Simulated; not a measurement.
A run for the program: U-CCSD(T)/cc-pVDZ on CH2O2 (SMILES O=CO), a point of a bond scan (R = 1.944 Å).

Input:
```yaml
crystal:
  periodic: [false, false, false]
  atoms:
    - {symbol: O, position_ang: [-0.61348862, 0.97602168, 0.15784499]}
    - {symbol: C, position_ang: [-0.37364633, -0.18996972, 0.03505430]}
    - {symbol: O, position_ang: [0.84795257, -0.71189604, -0.16855699]}
    - {symbol: H, position_ang: [-1.11669459, -0.99665294, 0.07136674]}
    - {symbol: H, position_ang: [2.11776935, 0.75882838, -0.22343601]}
basis:
  gaussian:
    orbitals: cc-pVDZ
correlation: {method: ccsd_t, electrons: outside_noble_gas}
scf: {omitted_lower_state_checks: [cluster_reference]}
magnetization: {spin_polarized: true, initial_magnetization: 0}
```

The head of its log:

```
WARN dft: RAYON_NUM_THREADS=1 ignored (pool sized by the plan → 1); use --threads N
Functional definition: HF
these checks for a lower state are left out or cut short: cluster_reference
integrals: 0.03 GiB planned
474 factors; integrals over basis functions are off by at most 1.1e-3 eV
mean field: 0.10 GiB planned
mean field evaluation 1: about -5127.0083 eV, gradient 2.9e1 eV
mean field evaluation 2: about -5127.1017 eV, gradient 2.9e1 eV
mean field evaluation 4: about -5131.0822 eV, gradient 3.1e0 eV
mean field evaluation 8: about -5131.2148 eV, gradient 7.1e-1 eV
mean field evaluation 16: about -5131.2291 eV, gradient 2.6e-6 eV
mean field evaluation 32: about -5133.1971 eV, gradient 8.4e-1 eV
mean field evaluation 64: about -5127.9382 eV, gradient 1.8e0 eV
mean field evaluation 96: about -5132.6158 eV, gradient 8.9e-1 eV
mean field evaluation 128: about -5128.9734 eV, gradient 1.3e1 eV
mean field evaluation 160: about -5131.0355 eV, gradient 5.1e0 eV
mean field evaluation 192: about -5133.3399 eV, gradient 3.2e-6 eV
mean field -5133.33993389 eV, -188.6467630675 hartree, gradient 3.2e-6 eV, S^2 0.890046; 14 other end points of the search recorded, 0 dependent functions left out
3 core orbitals not correlated
reference -5133.33993389 eV, -188.6467630675 hartree; 9, 9 occupied and 40, 40 virtual orbitals, 474 factors
```

### Question
What total energy does the run end on?

### Answer
-189.1508 hartree (reference determinant -188.6468, T1 diagnostic 0.053). Its determinant has ⟨S²⟩ = 0.89, a mixture of spin states.
